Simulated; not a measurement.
We consider spinel ZnGa₂O₄, described by PBE (PAW).

Run with plane-wave cutoff 520 eV, 8×8×8 k mesh, Fermi–Dirac smearing 0.01 eV, scalar-relativistic PAW data made under PBE.

Cell (measured lattice):

```
Ga2ZnO4
1.0
    0.00000     4.16790     4.16790
    4.16790     0.00000     4.16790
    4.16790     4.16790     0.00000
Zn Ga O
2 4 8
Direct
  0.00000   0.00000   0.00000
  0.25000   0.25000   0.25000
  0.62500   0.12500   0.62500
  0.12500   0.62500   0.62500
  0.62500   0.62500   0.12500
  0.62500   0.62500   0.62500
  0.38630   0.84110   0.38630
  0.40890   0.86370   0.86370
  0.38630   0.38630   0.84110
  0.86370   0.40890   0.86370
  0.38630   0.38630   0.38630
  0.86370   0.86370   0.86370
  0.84110   0.38630   0.38630
  0.86370   0.86370   0.40890
```

### Question
Estimate the band gap and smallest direct gap on the k points sampled that the calculation returns.

### Answer

- band gap: 2.61 eV (indirect)
- smallest direct gap on the k points sampled: 2.80 eV

Note: cell and atoms aren't relaxed at this level (largest force component 0.04 eV/Å, pressure 7.5 GPa).

Spin–orbit coupling is not included.

Static lattice: no zero-point or thermal effects.

The program is a first-principles code.
